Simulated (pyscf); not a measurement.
PH₃ (SMILES P) + O (SMILES [O]) [triplet] → PH₂• (SMILES [PH2]) + OH• (SMILES [OH]) (hydrogen abstraction; triplet surface; H–P broken, H–O formed). Optimised with ωB97X-D3(BJ)/def2-SVP in PySCF. Correlated levels are frozen-core, on RHF or UHF. ΔMP2 is the change of the MP2 total energy from the triple- to the quadruple-zeta basis. Rate constants from transition-state theory, CCSD(T)/def2-TZVPP + ΔMP2(QZVPP) energies (ideal gas, 1 atm, RRHO with modes under 100 cm⁻¹ raised to 100, one conformer, R ln 2 for rigid chiral ones; no tunnelling), k in cm³ molecule⁻¹ s⁻¹.

```csv
T (K),1000/T,log10 k
298,3.354,-13.49
600,1.667,-11.71
900,1.111,-10.98
1200,0.833,?
```

Task: Fit an Arrhenius line to the three values, give the activation energy, and predict k at 1200 K.

Result: Least squares gives log10 k = -9.80 − 1.10 × 1000/T, so Ea = 1.10 × ln 10 × 1.987 = 5.0 kcal/mol, against an electronic barrier of 5.2. At 1200 K the line gives -10.72; the computed value is -10.54 (ΔG‡ = 28.3 kcal/mol), a factor 1.5 over the line, since the plot is curved. PH₂• + OH• also meet on a surface of lower spin, which isn't treated here. One saddle was located; it need not be the lowest between these sides. The angle at the transferred H is 143°. The CCSD(T) − MP2 part came from the unnamed code, without density fitting, on the same reference. Left out: orbital degeneracy and the spin-orbit lowering of O.
